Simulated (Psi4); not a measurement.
# C2HCl2F (SMILES FC=C(Cl)Cl): r2SCAN/6-31G(d) (spherical functions)

What is the vertical singlet–triplet gap of C2HCl2F at r2SCAN/6-31G* (spherical functions)? 

The results are computed with Psi4 1.11.

## Step 1: Starting point

C2HCl2F has 6 atoms, charge 0, and is taken as a singlet. As SMILES, `FC=C(Cl)Cl`. Geometry: relaxed at PBE0-D4/def2-TZVP.

Bond lengths: F1–C2 1.325 Å, C2–C3 1.326 Å, C3–Cl4 1.703 Å, C3–Cl5 1.711 Å, C2–H6 1.082 Å. Angles: F1–C2–C3 121.8°, C2–C3–Cl4 122.7°, C2–C3–Cl5 120.2°, Cl4–C3–Cl5 117.2°, F1–C2–H6 114.8°, C3–C2–H6 123.4°.

## Step 2: Energy and gradient at r2SCAN/6-31G(d) (spherical functions)

Input file job.json:

```json
{
 "schema_name": "qcschema_input",
 "schema_version": 1,
 "molecule": {
  "schema_name": "qcschema_molecule",
  "schema_version": 2,
  "symbols": ["F", "C", "C", "Cl", "Cl", "H"],
  "geometry": [0.6989341, -2.74679251, 1.92103889, 0.63337951, -0.34716159, 1.20768617, -0.47146777, 0.36658797, -0.92589021, -1.89482839, -1.71430285, -2.92733695, -0.50948906, 3.48709272, -1.77037102, 1.5435094, 0.95459515, 2.49485422],
  "molecular_charge": 0,
  "molecular_multiplicity": 1,
  "fix_symmetry": "c1",
  "fix_com": true,
  "fix_orientation": true
 },
 "driver": "gradient",
 "model": {
  "method": "r2scan",
  "basis": "6-31G*"
 },
 "keywords": {
  "puream": true,
  "e_convergence": 1e-09,
  "d_convergence": 1e-08,
  "scf_type": "pk",
  "dft_radial_points": 99,
  "dft_spherical_points": 590
 }
}
```

Launch:

```sh
$ psi4 --qcschema job.json -n 1 --memory 2200MB
```

stdout:

```text
[...]
  Running in c1 symmetry.
[...]
  Nuclear repulsion =  265.257491659886568
[...]
  Multiplicity = 1
[...]
  Nalpha       = 28
  Nbeta        = 28
[...]
    Number of basis functions: 80
[...]
   @RKS iter   1: -1096.72355259755682    9.13151e-02   5.34205e-03 DIIS/ADIIS
[...]
   @RKS iter  11: -1096.82050947326411   -6.59384e-12   9.60896e-09 DIIS
[...]
    Orbital Energies [Eh]
    ---------------------
    Doubly Occupied:
       1A   -101.219483     2A   -101.217989     3A    -24.536955
       4A    -10.164766     5A    -10.151505     6A     -9.396276
       7A     -9.394559     8A     -7.142794     9A     -7.141068
      10A     -7.131462    11A     -7.131383    12A     -7.129891
      13A     -7.129573    14A     -1.212247    15A     -0.902556
      16A     -0.817028    17A     -0.725149    18A     -0.573388
      19A     -0.517513    20A     -0.493693    21A     -0.447666
      22A     -0.431870    23A     -0.381638    24A     -0.362989
      25A     -0.325813    26A     -0.314580    27A     -0.300017
      28A     -0.229501
[...]
  @RKS Final Energy: -1096.82050947326411
   => Energetics <=
    Nuclear Repulsion Energy =            265.2574916598865684
    One-Electron Energy =               -2040.5547915070287672
    Two-Electron Energy =                 756.5445637026167560
    DFT Exchange-Correlation Energy =     -78.0677733287386246
    Empirical Dispersion Energy =           0.0000000000000000
    VV10 Nonlocal Energy =                  0.0000000000000000
    Total Energy =                      -1096.8205094732641101
[...]
 Multipole Moments:
 ------------------------------------------------------------------------------------
     Multipole            Electronic (a.u.)      Nuclear  (a.u.)        Total (a.u.)
 ------------------------------------------------------------------------------------
 L = 1.  Multiply by 2.5417464519 to convert [e a0] to [Debye]
 Dipole X            :         32.3052706          -32.0680099            0.2372607
 Dipole Y            :         -6.2542052            6.4874486            0.2332434
 Dipole Z            :         58.7480310          -58.3860555            0.3619755
 Magnitude           :                                                    0.4916517
[...]
  -Total Gradient:
     Atom            X                  Y                   Z
    ------   -----------------  -----------------  -----------------
       1       -0.000143646858     0.009140426526    -0.002535081650
       2       -0.005057528750    -0.002109994773    -0.008425022355
       3        0.002443150060    -0.002193058843     0.004870738234
       4        0.003318634997     0.006150429512     0.004345819290
       5        0.000076926669    -0.008862740983     0.002339853435
       6       -0.001330915768    -0.001650720517    -0.001941910489
[...]
```

The result, in JSON:

```text
{
 "driver": "gradient",
 "model": {
  "method": "r2scan",
  "basis": "6-31G*"
 },
 "success": true,
 "return_result": [-0.00014364685818316764, 0.009140426526234147, -0.0025350816495085388, -0.005057528749716572, -0.0021099947729593393, -0.008425022355217637, 0.0024431500597176387, -0.002193058843163523, 0.004870738234279359, 0.0033186349965154682, 0.006150429511503075, 0.004345819290076519, 7.692666874873841e-05, -0.008862740983022893, 0.0023398534346504296, -0.0013309157677240252, -0.001650720516659071, -0.0019419104893382277],
 "properties": {
  "calcinfo_nbasis": 80,
  "calcinfo_nmo": 80,
  "calcinfo_nalpha": 28,
  "calcinfo_nbeta": 28,
  "calcinfo_natom": 6,
  "nuclear_repulsion_energy": 265.25749165988657,
  "return_energy": -1096.820509473264,
  "return_gradient": [-0.00014364685818316764, 0.009140426526234147, -0.0025350816495085388, -0.005057528749716572, -0.0021099947729593393, -0.008425022355217637, 0.0024431500597176387, -0.002193058843163523, 0.004870738234279359, 0.0033186349965154682, 0.006150429511503075, 0.004345819290076519, 7.692666874873841e-05, -0.008862740983022893, 0.0023398534346504296, -0.0013309157677240252, -0.001650720516659071, -0.0019419104893382277],
  "scf_one_electron_energy": -2040.5547915070288,
  "scf_two_electron_energy": 756.5445637026168,
  "scf_xc_energy": -78.06777332873862,
  "scf_dipole_moment": [0.23726068747519946, 0.233243439537838, 0.36197551685584983],
  "scf_total_energy": -1096.820509473264,
  "scf_total_gradient": [-0.00014364685818316764, 0.009140426526234147, -0.0025350816495085388, -0.005057528749716572, -0.0021099947729593393, -0.008425022355217637, 0.0024431500597176387, -0.002193058843163523, 0.004870738234279359, 0.0033186349965154682, 0.006150429511503075, 0.004345819290076519, 7.692666874873841e-05, -0.008862740983022893, 0.0023398534346504296, -0.0013309157677240252, -0.001650720516659071, -0.0019419104893382277],
  "scf_iterations": 11
 }
}
```

It took 27 s on 1 thread of Intel Xeon Platinum 8488C (Sapphire Rapids), shared host; peak memory 1.1 GiB.

## Step 3: The triplet: the energy at U-r2SCAN/6-31G(d) (spherical functions)

Input file calc.py:

```python
import psi4

psi4.set_memory(2200000000)
psi4.set_num_threads(1)
psi4.core.set_output_file('output.dat', False)

mol = psi4.geometry("""
0 3
F      0.69893410    -2.74679251     1.92103889
C      0.63337951    -0.34716159     1.20768617
C     -0.47146777     0.36658797    -0.92589021
Cl    -1.89482839    -1.71430285    -2.92733695
Cl    -0.50948906     3.48709272    -1.77037102
H      1.54350940     0.95459515     2.49485422
units bohr
symmetry c1
""")

options = {'reference': 'uks', 'puream': True, 'e_convergence': 1e-09, 'd_convergence': 1e-08, 'scf_type': 'pk', 'dft_radial_points': 99, 'dft_spherical_points': 590, 'maxiter': 100}
psi4.set_options(options)

energy_value = psi4.energy("r2scan/6-31G*")
print(f'total energy {energy_value:.8f} hartree = {energy_value * 27.211386:.5f} eV')
```

Launch:

```sh
$ python calc.py
```

output.dat:

```text
[...]
  Running in c1 symmetry.
[...]
  Nuclear repulsion =  265.257491659886568
[...]
  Multiplicity = 3
[...]
  Nalpha       = 29
  Nbeta        = 27
[...]
    Number of basis functions: 80
[...]
   @UKS iter   1: -1096.50358351970090    3.11284e-01   6.80243e-03 ADIIS/DIIS
[...]
   @UKS iter  14: -1096.67714468210715   -3.63798e-12   8.61671e-09 DIIS
[...]
   @S^2 Observed:                2.010397362E+00
[...]
    Orbital Energies [Eh]
    ---------------------
    Alpha Occupied:
       1A   -101.231682     2A   -101.227076     3A    -24.535472
       4A    -10.156611     5A    -10.129776     6A     -9.406833
       7A     -9.402253     8A     -7.152535     9A     -7.148024
      10A     -7.144032    11A     -7.141866    12A     -7.139474
      13A     -7.137217    14A     -1.209429    15A     -0.912960
      16A     -0.823758    17A     -0.742566    18A     -0.576206
      19A     -0.515411    20A     -0.497449    21A     -0.468487
      22A     -0.434858    23A     -0.401282    24A     -0.360329
      25A     -0.333052    26A     -0.326924    27A     -0.306225
      28A     -0.265039    29A     -0.085029
    Alpha Virtual:
[...]
  @UKS Final Energy: -1096.67714468210715
   => Energetics <=
    Nuclear Repulsion Energy =            265.2574916598865684
    One-Electron Energy =               -2040.2819660938680499
    Two-Electron Energy =                 756.4708450361455334
    DFT Exchange-Correlation Energy =     -78.1235152842710079
    Empirical Dispersion Energy =           0.0000000000000000
    VV10 Nonlocal Energy =                  0.0000000000000000
    Total Energy =                      -1096.6771446821071549
[...]
 Multipole Moments:
 ------------------------------------------------------------------------------------
     Multipole            Electronic (a.u.)      Nuclear  (a.u.)        Total (a.u.)
 ------------------------------------------------------------------------------------
 L = 1.  Multiply by 2.5417464519 to convert [e a0] to [Debye]
 Dipole X            :         -0.8864984            1.0074456            0.1209472
 Dipole Y            :         -0.7981457            1.0798372            0.2816916
 Dipole Z            :         -1.3707437            1.5147033            0.1439596
 Magnitude           :                                                    0.3386779
[...]
```

Standard output:

```text
total energy -1096.67714468 hartree = -29842.10510 eV
```

Run time: 35 s. Hardware: 1 thread of Intel Xeon Platinum 8488C (Sapphire Rapids), shared host; peak memory 1.1 GiB.

## Step 4: What came out

At r2SCAN/6-31G* (spherical functions):

```
                                        quantity           value
                           singlet: total energy  -1096.82051 Eh
                          singlet: dipole moment          1.25 D
                            singlet: HOMO energy        -6.25 eV
                            singlet: LUMO energy        -0.89 eV
                          singlet: HOMO–LUMO gap         5.35 eV
               singlet: largest force on an atom      0.517 eV/Å
                           triplet: total energy  -1096.67714 Eh
                          triplet: dipole moment          0.86 D
     triplet: HOMO energy (highest over α and β)        -2.31 eV
                                   triplet: ⟨S²⟩           2.010
vertical energy of the triplet above the singlet        3.901 eV
```

At this shape the triplet lies 3.90 eV (90 kcal/mol) above the singlet. The largest force (singlet) is 0.52 eV/Å: the shape isn't a stationary point for this species at this level.
